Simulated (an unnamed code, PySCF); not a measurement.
System: sum formula Si₂H₂Cl₃, charge 0, multiplicity 2. It need not be the lowest isomer of its formula. 
Coordinates optimised at B3LYP-D3(BJ)/def2-TZVP (unnamed code):
```
Si
Cl 1 2.0540
Cl 1 2.0540 2 108.76
Cl 1 2.0585 2 107.86 3 -116.75
Si 1 2.3189 2 109.64 4 -123.41
H 5 1.4828 1 111.78 2 -176.48
H 5 1.4829 6 111.46 1 125.92
```
Charge 0, spin multiplicity 2.


Wanted: enthalpy of formation at 298 K (from the atomisation energy, B3LYP-D3(BJ)/def2-TZVP harmonic zero-point and thermal terms from PySCF, and the atoms' enthalpies of formation in the G2/97 table, which holds older values for B and Si; no spin-orbit terms, and no core term in the frozen-core levels), in kcal/mol. Correlated levels leave the core frozen unless marked. UHF or UKS for open shells. No spin-orbit coupling. No relativistic terms. The coupled-cluster limit lacks core correlation, which all-electron functionals hold. Basis-set limits of correlation are two-point, X^-3; Hartree-Fock from the larger set. The bracket is a focal-point correction in the basis named.

| level | program | enthalpy of formation at 298 K (kcal/mol) |
|---|---|---|
| HF/cc-pV(Q+d)Z | unnamed code | 47.8 |
| PBE-D3(BJ)/def2-TZVPD | unnamed code + dftd3 | -80.8 |
| PBE0-D3(BJ)/def2-TZVP | unnamed code + dftd3 | -77.6 |
| PBE0/def2-QZVPP | unnamed code | -71.2 |
| CAM-B3LYP-D3(BJ)/def2-TZVPD | unnamed code + dftd3 | -68.2 |
| B2GP-PLYP/def2-TZVPD | unnamed code | -62.8 |
| B2PLYP-D3(BJ)/def2-TZVPD | unnamed code + dftd3 | -67.8 |
| RPA@PBE/cc-pV(Q+d)Z | unnamed code | -31.9 |
| MP2/6-31G* | unnamed code | -19.2 |
| MP2/cc-pV(T+d)Z | unnamed code | -69.8 |
| SCS-MP2/6-31G | unnamed code | 97.6 |
| CCSD(T)/6-31G* | unnamed code | -10.2 |
| CCSD(T)/cc-pVTZ | unnamed code | -50.3 |
| RI-MP2/CBS(cc-pV(T+d)Z,cc-pV(Q+d)Z)+[CCSD(T)-MP2]/cc-pV(T+d)Z | unnamed code | -76.0 |
| CCSD(T)/CBS(cc-pV(T+d)Z,cc-pV(Q+d)Z) | unnamed code | -78.5 |
